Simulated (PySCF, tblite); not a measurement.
# C4H6O2: protonation, part 4 of 4

tblite 0.8.0 and PySCF 2.14.0. Atoms count from 0. Earlier steps stand in the parts before.

## 24. Single point (C4H7O2+, O=C1CCC[OH+]1): r2SCAN-D3(BJ)/def2-SV(P)

Geometry: PBE0-D3(BJ)/def2-SVP.

What the job is given:

```
{"job": {"kind": "sp", "xc": "r2SCAN", "basis": "def2-SV(P)", "d3": "d3bj", "grid": 3}, "charge": 1, "multiplicity": 1}
O      2.176493     0.962886    -1.226160
C      1.281282     0.477124    -0.689516
C      0.903817    -0.650142     0.191216
C     -0.485886    -0.370971     0.756469
C     -1.231446     0.362196    -0.344360
O     -0.161477     1.176146    -0.913112
H      0.927773    -1.549096    -0.453577
H      1.694798    -0.780271     0.945166
H     -1.006171    -1.293861     1.042795
H     -0.412020     0.263779     1.651640
H     -1.620531    -0.298678    -1.132964
H     -2.014269     1.039292     0.019245
H     -0.317869     1.698706    -1.722742
```

The program printed:

```text
coarse grid: 48384 points
cycle   1  E = -306.2341571837  dE =  1.061e+00  |g| = 8.308e-01  |ddm| = 3.685e+00
cycle   2  E = -305.3425214251  dE =  8.916e-01  |g| = 2.241e+00  |ddm| = 2.251e+00
cycle   3  E = -306.3496144068  dE = -1.007e+00  |g| = 3.589e-01  |ddm| = 1.763e+00
cycle   4  E = -306.3732028467  dE = -2.359e-02  |g| = 1.248e-01  |ddm| = 3.504e-01
cycle   5  E = -306.3759175204  dE = -2.715e-03  |g| = 3.808e-02  |ddm| = 1.249e-01
cycle   6  E = -306.3762562859  dE = -3.388e-04  |g| = 7.797e-03  |ddm| = 4.485e-02
cycle   7  E = -306.3762699043  dE = -1.362e-05  |g| = 1.325e-03  |ddm| = 7.438e-03
cycle   8  E = -306.3762703042  dE = -3.999e-07  |g| = 2.971e-04  |ddm| = 1.660e-03
final grid: 153296 points
cycle   9  E = -306.3771295512  dE =  2.093e-07  |g| = 2.307e-03  |ddm| = 4.118e-03
cycle  10  E = -306.3771259903  dE =  3.561e-06  |g| = 4.873e-03  |ddm| = 4.994e-03
cycle  11  E = -306.3771304020  dE = -4.412e-06  |g| = 8.018e-04  |ddm| = 3.687e-03
cycle  12  E = -306.3771305282  dE = -1.262e-07  |g| = 1.008e-04  |ddm| = 5.982e-04
cycle  13  E = -306.3771305304  dE = -2.200e-09  |g| = 2.196e-05  |ddm| = 1.118e-04
converged SCF energy = -306.3771305304
```

Run time: 12 s. Hardware: 1 thread of Arm Neoverse V1, shared host.

## 25. Protonation: r2SCAN-D3(BJ)/def2-SV(P)

This step combines the energies above: geometries from PBE0-D3(BJ)/def2-SVP, zero-point and thermal terms from PBE0-D3(BJ)/def2-SVP.

What the job is given:

```
{"job": {"kind": "pa", "geom": {"xc": "PBE0", "basis": "def2-SVP", "d3": "d3bj", "grid": 1}, "hess": 1, "level": {"xc": "r2SCAN", "basis": "def2-SV(P)", "d3": "d3bj", "grid": 3}}, "charge": 0, "multiplicity": 1}
O      2.194431     0.931914    -1.096469
C      1.145064     0.560767    -0.667329
C      0.837642    -0.691184     0.134814
C     -0.516302    -0.383330     0.752849
C     -1.113571     0.564625    -0.284493
O     -0.005612     1.245218    -0.857952
H      0.790092    -1.534697    -0.575102
H      1.650507    -0.901708     0.841162
H     -1.145973    -1.265408     0.932025
H     -0.387016     0.140307     1.712900
H     -1.647735     0.017282    -1.080972
H     -1.797970     1.314006     0.136467
```

Output (the driver's rows laid out field by field):

```text
protonation site by site, r2SCAN-D3(BJ)/def2-SV(P) // PBE0-D3(BJ)/def2-SVP

row 1
  formula                 C4H7O2
  charge                  1
  multiplicity            1
  smiles                  [OH+]=C1CCCO1
  kept                    yes
  pieces                  1
  point_group             C1
  atom                    0
  element                 O
  electronic              847.45
  enthalpy                819.62
  free_energy             787.91
  share_gas               1.0

row 2
  formula                 C4H7O2
  charge                  1
  multiplicity            1
  smiles                  O=C1CCC[OH+]1
  kept                    yes
  pieces                  1
  point_group             C1
  atom                    5
  element                 O
  electronic              766.43
  enthalpy                742.89
  free_energy             714.35
  share_gas               1.297e-13
```

Run time: 33 s. Hardware: 1 thread of Arm Neoverse V1, shared host.

Energy given off on adding a proton (kJ/mol, gas phase, 298 K for the thermal columns):

```
site        product  electronic  enthalpy  free energy
  O0  [OH+]=C1CCCO1       847.5     819.6        787.9
  O5  O=C1CCC[OH+]1       766.4     742.9        714.4
```

## 26. Single point (C₄H₆O₂): PBE0/def2-SVP

Geometry: PBE0-D3(BJ)/def2-SVP.

The job, as its differences from that of step 25:

```diff
@@ -1,2 +1,2 @@
-{"job": {"kind": "pa", "geom": {"xc": "PBE0", "basis": "def2-SVP", "d3": "d3bj", "grid": 1}, "hess": 1, "level": {"xc": "r2SCAN", "basis": "def2-SV(P)", "d3": "d3bj", "grid": 3}}, "charge": 0, "multiplicity": 1}
+{"job": {"kind": "sp", "xc": "PBE0", "basis": "def2-SVP", "grid": 2, "scf": {"conv": 1e-10, "max_cycle": 100}}, "charge": 0, "multiplicity": 1}
 O      2.194431     0.931914    -1.096469
```

The program printed:

```text
final grid: 99480 points
cycle   1  E = -305.7745617735  dE =  1.005e+00  |g| = 8.802e-01  |ddm| = 3.638e+00
cycle   2  E = -305.4115330973  dE =  3.630e-01  |g| = 1.636e+00  |ddm| = 2.755e+00
cycle   3  E = -305.9158029224  dE = -5.043e-01  |g| = 2.421e-01  |ddm| = 2.002e+00
cycle   4  E = -305.9266131947  dE = -1.081e-02  |g| = 8.525e-02  |ddm| = 2.775e-01
cycle   5  E = -305.9278310437  dE = -1.218e-03  |g| = 2.236e-02  |ddm| = 7.795e-02
cycle   6  E = -305.9279468514  dE = -1.158e-04  |g| = 4.818e-03  |ddm| = 2.458e-02
cycle   7  E = -305.9279515669  dE = -4.715e-06  |g| = 1.028e-03  |ddm| = 4.872e-03
cycle   8  E = -305.9279517854  dE = -2.185e-07  |g| = 3.223e-04  |ddm| = 1.815e-03
cycle   9  E = -305.9279518092  dE = -2.382e-08  |g| = 4.864e-05  |ddm| = 3.906e-04
cycle  10  E = -305.9279518098  dE = -5.475e-10  |g| = 1.692e-05  |ddm| = 9.483e-05
cycle  11  E = -305.9279518098  dE = -6.798e-11  |g| = 4.735e-06  |ddm| = 2.020e-05
converged SCF energy = -305.9279518098
```

Run time: 4.6 s. Hardware: 1 thread of Arm Neoverse V1, shared host.

## 27. Single point (C₄H₇O₂+, [OH+]=C1CCCO1): PBE0/def2-SVP

Geometry: PBE0-D3(BJ)/def2-SVP.

What the job is given:

```
{"job": {"kind": "sp", "xc": "PBE0", "basis": "def2-SVP", "grid": 2, "scf": {"conv": 1e-10, "max_cycle": 100}}, "charge": 1, "multiplicity": 1}
O      2.285756     0.955588    -0.996554
C      1.150609     0.559491    -0.585387
C      0.926288    -0.699586     0.155118
C     -0.487653    -0.480067     0.702949
C     -1.084077     0.528442    -0.271510
O      0.099710     1.234836    -0.808737
H      0.992409    -1.522778    -0.582135
H      1.714814    -0.881012     0.899527
H     -1.078048    -1.403486     0.750840
H     -0.441872    -0.056817     1.716765
H     -1.580764     0.084427    -1.145970
H     -1.725384     1.300002     0.168949
H      2.246484     1.796234    -1.494205
```

The program printed:

```text
final grid: 104856 points
cycle   1  E = -306.1662081229  dE =  1.322e+00  |g| = 6.973e-01  |ddm| = 3.696e+00
cycle   2  E = -306.0711710416  dE =  9.504e-02  |g| = 1.018e+00  |ddm| = 1.404e+00
cycle   3  E = -306.2612920237  dE = -1.901e-01  |g| = 7.452e-02  |ddm| = 8.364e-01
cycle   4  E = -306.2622809822  dE = -9.890e-04  |g| = 3.172e-02  |ddm| = 9.638e-02
cycle   5  E = -306.2625104705  dE = -2.295e-04  |g| = 7.437e-03  |ddm| = 3.632e-02
cycle   6  E = -306.2625178663  dE = -7.396e-06  |g| = 4.544e-03  |ddm| = 8.206e-03
cycle   7  E = -306.2625216590  dE = -3.793e-06  |g| = 4.641e-04  |ddm| = 3.680e-03
cycle   8  E = -306.2625217027  dE = -4.362e-08  |g| = 1.109e-04  |ddm| = 5.297e-04
cycle   9  E = -306.2625217054  dE = -2.754e-09  |g| = 3.646e-05  |ddm| = 1.471e-04
cycle  10  E = -306.2625217057  dE = -3.176e-10  |g| = 6.047e-06  |ddm| = 3.546e-05
cycle  11  E = -306.2625217057  dE = -1.023e-11  |g| = 2.744e-06  |ddm| = 9.349e-06
converged SCF energy = -306.2625217057
```

It took 5.2 s on 1 thread of Arm Neoverse V1, shared host.

## 28. Single point (C4H7O2+, O=C1CCC[OH+]1): PBE0/def2-SVP

Geometry: PBE0-D3(BJ)/def2-SVP.

What the job is given:

```
{"job": {"kind": "sp", "xc": "PBE0", "basis": "def2-SVP", "grid": 2, "scf": {"conv": 1e-10, "max_cycle": 100}}, "charge": 1, "multiplicity": 1}
O      2.176493     0.962886    -1.226160
C      1.281282     0.477124    -0.689516
C      0.903817    -0.650142     0.191216
C     -0.485886    -0.370971     0.756469
C     -1.231446     0.362196    -0.344360
O     -0.161477     1.176146    -0.913112
H      0.927773    -1.549096    -0.453577
H      1.694798    -0.780271     0.945166
H     -1.006171    -1.293861     1.042795
H     -0.412020     0.263779     1.651640
H     -1.620531    -0.298678    -1.132964
H     -2.014269     1.039292     0.019245
H     -0.317869     1.698706    -1.722742
```

The program printed:

```text
final grid: 104856 points
cycle   1  E = -306.0863727327  dE =  1.214e+00  |g| = 8.155e-01  |ddm| = 3.674e+00
cycle   2  E = -305.5493125754  dE =  5.371e-01  |g| = 1.873e+00  |ddm| = 1.917e+00
cycle   3  E = -306.2180714213  dE = -6.688e-01  |g| = 2.133e-01  |ddm| = 1.365e+00
cycle   4  E = -306.2253268324  dE = -7.255e-03  |g| = 9.197e-02  |ddm| = 2.044e-01
cycle   5  E = -306.2268482397  dE = -1.521e-03  |g| = 1.812e-02  |ddm| = 7.303e-02
cycle   6  E = -306.2269199115  dE = -7.167e-05  |g| = 4.443e-03  |ddm| = 2.185e-02
cycle   7  E = -306.2269244721  dE = -4.561e-06  |g| = 8.087e-04  |ddm| = 4.117e-03
cycle   8  E = -306.2269246401  dE = -1.680e-07  |g| = 1.960e-04  |ddm| = 1.072e-03
cycle   9  E = -306.2269246498  dE = -9.715e-09  |g| = 5.890e-05  |ddm| = 3.024e-04
cycle  10  E = -306.2269246507  dE = -9.334e-10  |g| = 1.120e-05  |ddm| = 7.250e-05
cycle  11  E = -306.2269246507  dE = -3.001e-11  |g| = 6.343e-06  |ddm| = 1.914e-05
converged SCF energy = -306.2269246507
```

Run time: 5.3 s. Hardware: 1 thread of Arm Neoverse V1, shared host.

## 29. Protonation: PBE0/def2-SVP

This step combines the energies above: geometries from PBE0-D3(BJ)/def2-SVP, zero-point and thermal terms from PBE0-D3(BJ)/def2-SVP.

What the job is given:

```
{"job": {"kind": "pa", "geom": {"xc": "PBE0", "basis": "def2-SVP", "d3": "d3bj", "grid": 1}, "hess": 1, "level": {"xc": "PBE0", "basis": "def2-SVP", "scf": {"conv": 1e-10, "max_cycle": 100}}}, "charge": 0, "multiplicity": 1}
O      2.194431     0.931914    -1.096469
C      1.145064     0.560767    -0.667329
C      0.837642    -0.691184     0.134814
C     -0.516302    -0.383330     0.752849
C     -1.113571     0.564625    -0.284493
O     -0.005612     1.245218    -0.857952
H      0.790092    -1.534697    -0.575102
H      1.650507    -0.901708     0.841162
H     -1.145973    -1.265408     0.932025
H     -0.387016     0.140307     1.712900
H     -1.647735     0.017282    -1.080972
H     -1.797970     1.314006     0.136467
```

Output (the driver's rows laid out field by field):

```text
protonation site by site, PBE0/def2-SVP // PBE0-D3(BJ)/def2-SVP

row 1
  formula                 C4H7O2
  charge                  1
  multiplicity            1
  smiles                  [OH+]=C1CCCO1
  kept                    yes
  pieces                  1
  point_group             C1
  atom                    0
  element                 O
  electronic              878.41
  enthalpy                850.58
  free_energy             818.87
  share_gas               1.0

row 2
  formula                 C4H7O2
  charge                  1
  multiplicity            1
  smiles                  O=C1CCC[OH+]1
  kept                    yes
  pieces                  1
  point_group             C1
  atom                    5
  element                 O
  electronic              784.95
  enthalpy                761.41
  free_energy             732.88
  share_gas               8.614e-16
```

Run time: 15 s. Hardware: 1 thread of Arm Neoverse V1, shared host.

Energy given off on adding a proton (kJ/mol, gas phase, 298 K for the thermal columns):

```
site        product  electronic  enthalpy  free energy
  O0  [OH+]=C1CCCO1       878.4     850.6        818.9
  O5  O=C1CCC[OH+]1       785.0     761.4        732.9
```

## 30. Outcome

What follows sums up all 4 parts.

| quantity | value |
| --- | --- |
| strongest single infrared mode (GFN2-xTB) | 1821 cm⁻¹, 564 km/mol |
| zero-point energy (GFN2-xTB) | 60.2 kcal/mol |
| point group | C1 |
| rotational constants (main isotopes) | 7.36, 3.61, 2.59 GHz |
| surface potential, least and greatest | -1.91 V and 1.21 V |
| proton affinity (−ΔH), O0 (wB97X-D3(BJ)/def2-TZVP) | 851.1 kJ/mol |
| proton affinity (−ΔH), O5 (wB97X-D3(BJ)/def2-TZVP) | 766.2 kJ/mol |
| proton affinity (−ΔH), O0 (TPSS/def2-TZVP) | 848.5 kJ/mol |
| proton affinity (−ΔH), O5 (TPSS/def2-TZVP) | 774.6 kJ/mol |
| proton affinity (−ΔH), O0 (r2SCAN-D3(BJ)/def2-SV(P)) | 819.6 kJ/mol |
| proton affinity (−ΔH), O5 (r2SCAN-D3(BJ)/def2-SV(P)) | 742.9 kJ/mol |
| proton affinity (−ΔH), O0 (PBE0/def2-SVP) | 850.6 kJ/mol |
| proton affinity (−ΔH), O5 (PBE0/def2-SVP) | 761.4 kJ/mol |

All 30 modes are real, so the xTB geometry is a minimum. The strongest single mode, at 1821 cm⁻¹, moves mainly C1 and O0. GFN2-xTB is a fitted tight-binding method: band positions and strengths are rough. Its intensities can rank the bands wrongly. The optimisation took 8 steps and gained 0.022 eV; among the close pairs (by a distance rule), C2–H6 changed most, from 1.092 to 1.104 Å (PBE0/def2-SVP). At wB97X-D3(BJ)/def2-TZVP the proton affinity (−ΔH) runs from 766.2 kJ/mol (O5) to 851.1 kJ/mol (O0). At TPSS/def2-TZVP the proton affinity (−ΔH) runs from 774.6 kJ/mol (O5) to 848.5 kJ/mol (O0). At r2SCAN-D3(BJ)/def2-SV(P) the proton affinity (−ΔH) runs from 742.9 kJ/mol (O5) to 819.6 kJ/mol (O0). At PBE0/def2-SVP the proton affinity (−ΔH) runs from 761.4 kJ/mol (O5) to 850.6 kJ/mol (O0).
